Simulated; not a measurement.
Geometry optimisation, RKS PBE-D4/def2-SVP.

input.yaml

```yaml
crystal:
  periodic: [false, false, false]
  atoms:
    - { symbol: C, position_ang: [-0.0538, -0.1557, -2.0033] }
    - { symbol: O, position_ang: [0.5634, 0.2508, -2.8683] }
    - { symbol: "N", position_ang: [-0.5334, -0.5395, 0.8632] }
    - { symbol: C, position_ang: [0.3434, 0.4616, 0.7824] }
    - { symbol: O, position_ang: [0.7783, 0.9093, -0.255] }
    - { symbol: H, position_ang: [-0.859, -0.9178, -0.0178] }
    - { symbol: H, position_ang: [-0.9042, -0.8688, 1.7373] }
    - { symbol: H, position_ang: [0.6653, 0.8602, 1.7615] }
basis:
  gaussian: { orbitals: def2-SVP }
hamiltonian:
  xc: pbe
  dispersion: d4
relax:
  f_tol: 0.02
  max_steps: 40
scf:
  lower_state_search: "off"
```

Run as:

```bash
$ dft run input.yaml --threads 1 --pin off --max-ram 2048MiB --backend cpu --events-out ev --progress --plain --runs-dir out
```

Task: Where does it end, and by what steps?

Result: The forces met the threshold. After 9 steps the energy has fallen by 0.252 eV; C1 moved furthest, 0.36 Å.

| step | energy less start (eV) | largest force component (eV/Å) | accepted |
| --- | --- | --- | --- |
| 0 | 0.0000 | 1.143 | yes |
| 1 | -0.1688 | 1.628 | yes |
| 2 | -0.2159 | 1.253 | yes |
| 3 | -0.2323 | 1.029 | yes |
| 4 | -0.2435 | 0.621 | yes |
| 5 | -0.2486 | 0.196 | yes |
| 6 | -0.2306 | 1.193 | no |
| 7 | -0.2478 | 0.330 | no |
| 8 | -0.2510 | 0.209 | yes |
| 9 | -0.2521 | 0.015 | yes |

```xyz
8
Properties=species:S:1:pos:R:3
C -0.119 -0.334 -2.305
O 0.445 0.200 -3.142
N -0.522 -0.497 0.875
C 0.388 0.511 0.936
O 0.935 1.028 -0.031
H -0.781 -0.861 -0.047
H -0.944 -0.885 1.717
H 0.598 0.837 1.996
```

Time of the run: 17 s on 1 thread of Arm Neoverse V1, with other jobs on the host, peak memory 0.11 GiB.
